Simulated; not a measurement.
The input, for the program:

```yaml
crystal:
  periodic: [false, false, false]
  atoms:
    - {symbol: As, position_ang: [0.000000, -0.016692, 0.000000]}
    - {symbol: H, position_ang: [0.000000, 0.620362, -1.157186]}
    - {symbol: H, position_ang: [0.000000, 0.620362, 1.157186]}
basis:
  gaussian: {orbitals: def2-SVPD}
total_charge: 1
magnetization: {spin_polarized: true, initial_magnetization: 2}
correlation: {method: bccd, electrons: outside_noble_gas}
```

```sh
$ dft run in.yaml --threads 1 --pin off --events-out ev --progress --plain --max-ram 2393MiB
```

Problem. Roughly how long does this take on 1 thread of Intel Xeon 6975P-C, shared host, and how much host memory?

Solution. 0.78 s wall and 0.16 GiB.

```
524 factors; integrals over basis functions are off by at most 7.6e-4 eV
mean field evaluation 1: about -60808.6274 eV, gradient 7.6e0 eV
mean field evaluation 2: about -60808.6282 eV, gradient 7.6e0 eV
mean field evaluation 4: about -60809.1438 eV, gradient 1.3e0 eV
mean field evaluation 8: about -60809.1623 eV, gradient 2.8e-4 eV
mean field evaluation 16: about -60809.1611 eV, gradient 1.1e-1 eV
mean field -60809.16229316 eV, -2234.6954963430 hartree, gradient 2.3e-6 eV, S^2 2.007181; 0 other end points of the search recorded, 0 dependent functions left out
14 core orbitals not correlated: weight in the atoms' cores, before any rotation towards them, 1.000 or more for the frozen orbitals, at most 0.000 for the correlated occupied ones
reference -60809.16229316 eV, -2234.6954963430 hartree; 4, 2 occupied and 36, 38 virtual orbitals, 524 factors
second order -2.03239017 eV of doubles, -0.00000000 eV of singles
cycle   1  -2.42861582 eV  change   -4.0e-1 eV  update   4.3e-2
cycle   2  -2.56346983 eV  change   -1.3e-1 eV  update   1.7e-2
cycle   3  -2.56606269 eV  change   -2.6e-3 eV  update   5.1e-3
cycle   4  -2.56610596 eV  change   -4.3e-5 eV  update   1.3e-3
cycle   5  -2.56588292 eV  change    2.2e-4 eV  update   4.0e-4
cycle   6  -2.56590674 eV  change   -2.4e-5 eV  update   1.0e-4
cycle   7  -2.56595030 eV  change   -4.4e-5 eV  update   2.4e-5
cycle   8  -2.56594369 eV  change    6.6e-6 eV  update   7.1e-6
cycle   9  -2.56594029 eV  change    3.4e-6 eV  update   2.5e-6
Total energy: -60811.72823345 eV, -2234.7897929093 hartree
```
